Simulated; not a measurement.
A calculation on chalcopyrite AgInSe2 returned lattice constant a 5.983 Å, lattice parameter c 11.776 Å, cohesive energy 3.79 eV/atom.

Problem. Which level of theory produced these numbers?
(A) HSE06
(B) LDA
(C) PBE
(D) PBEsol

Solution. B, LDA

The others give: PBEsol 6.062 Å, 11.879 Å, 3.33 eV/atom; HSE06 6.163 Å, 11.909 Å, 2.92 eV/atom; PBE 6.194 Å, 12.071 Å, 2.95 eV/atom.

Unless a cell is named, each level is at its own relaxed cell (HSE06 28.27, LDA 26.34, PBE 28.95, PBEsol 27.28 Å³/atom).

Caveats: the relaxation could not lower the start's symmetry, so the cell can be a saddle point above a distorted one (PBEsol, HSE06, PBE, LDA). The program's density-functional and Hartree–Fock values are scalar-relativistic unless marked +SOC, with PAW data made under PBE.
